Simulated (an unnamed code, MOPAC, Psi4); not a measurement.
Energy of full hydrogenation, enthalpy at 298 K: 9 cases among small inorganics of H, N, O, F and Cl, in kcal/mol, species as SMILES. Each species takes up H2 until only one-heavy-atom hydrides (CH4, NH3, H2O, HF, SiH4 and the like) are left. Conventions: no dispersion term unless named; non-relativistic; 6-31G* and kin with 6d, 5d where marked; spin-orbit terms left out. First-principles rows: single points at B3LYP-D3(BJ) geometries (unnamed code), with unscaled harmonic terms from B3LYP/6-31G* (unnamed code) at its own minima. Semi-empirical rows: MOPAC heats of formation at their own minima for 298 K. The Hartree-Fock reference of FF, O=[O+][O-], FOF is unstable towards a lower, spin-broken solution.

Measured values: Active Thermochemical Tables 1.112 (ions: stationary electron), as tabulated in the package chemicals; they hold spin-orbit and core effects, anharmonicity. 

| species | atoms | measured | error of HF/3-21G (unnamed code) | error of PM3 (MOPAC) | error of PBE/STO-3G (unnamed code) | error of PBE/def2-SVP (unnamed code) | error of wB97X-D/6-31G* (Psi4) | error of PBE/def2-TZVPD (unnamed code) | error of r2SCAN-D4/def2-TZVPD (unnamed code + dftd4) |
|---|---|---|---|---|---|---|---|---|---|
| N#N [molecular nitrogen] | 2 | -21.8 | -6.3 | 38.3 | 15.5 | -1.2 | 2.6 | -5.4 | -4.5 |
| FCl | 2 | -73.9 | 12.1 | 25.8 | 56.6 | 7.3 | 10.3 | 5.2 | 2.3 |
| ClCl | 2 | -44.1 | -7.6 | 28.1 | 26.3 | 0.2 | 1.2 | 2.9 | 0.4 |
| FF | 2 | -130.4 | 37.9 | 40.0 | 132.0 | 21.1 | 22.2 | 8.4 | 5.2 |
| OCl (HOCl) | 3 | -61.5 | 8.7 | 35.3 | 46.7 | 6.0 | 7.2 | 4.2 | 2.0 |
| [O-][O+]=O | 3 | -207.3 | -32.7 | 36.1 | 171.6 | 38.5 | 24.1 | 21.0 | 10.8 |
| N#[N+][O-] | 3 | -99.3 | -27.4 | 67.9 | 70.6 | 28.9 | 17.7 | 14.2 | 10.9 |
| O(F)F | 3 | -194.1 | 45.6 | 46.7 | 210.5 | 36.9 | 34.6 | 19.1 | 13.8 |
| OO (H2O2) [hydrogen peroxide] | 4 | -83.2 | 21.6 | 30.5 | 77.7 | 15.1 | 14.2 | 6.3 | 4.1 |

| level | cases | mean signed error | mean absolute error | median absolute error | largest absolute error |
|---|---|---|---|---|---|
| HF/3-21G (unnamed code) | 9 | 5.77 | 22.21 | 21.60 | 45.6 |
| PM3 (MOPAC) | 9 | 38.74 | 38.74 | 36.10 | 67.9 |
| PBE/STO-3G (unnamed code) | 9 | 89.72 | 89.72 | 70.60 | 210.5 |
| PBE/def2-SVP (unnamed code) | 9 | 16.98 | 17.24 | 15.10 | 38.5 |
| wB97X-D/6-31G* (Psi4) | 9 | 14.90 | 14.90 | 14.20 | 34.6 |
| PBE/def2-TZVPD (unnamed code) | 9 | 8.43 | 9.63 | 6.30 | 21.0 |
| r2SCAN-D4/def2-TZVPD (unnamed code + dftd4) | 9 | 5.00 | 6.00 | 4.50 | 13.8 |

HF/3-21G lies above in 5 of 9 cases and within 2 kcal/mol in 0; mean signed error 5.77 kcal/mol, mean absolute 22.21 kcal/mol (15.97 over the 4 cases of up to 2 atoms, 27.20 over the larger). These figures hold for the species listed.

How the rows were picked: cases drawn at random among the computed members of the class that have a tabulated value. The batch they came from held 9 cases of this property in the class: 9 with a tabulated value, 0 with clean coupled cluster alone, 0 with neither, which enter no statistics. The levels are drawn from those run on every case listed, the commonest habits more often. No case is left out for the size of its miss. Left out are saddle points of the reference geometry, anions that the best level run finds unbound, excited spin states, species near biochemistry, 298 K rows of species without real B3LYP wavenumbers, cases with under five habitual levels, runs that failed or that the program found above a lower state of the same kind, table entries that another table contradicts, and a share of species set aside by lot.
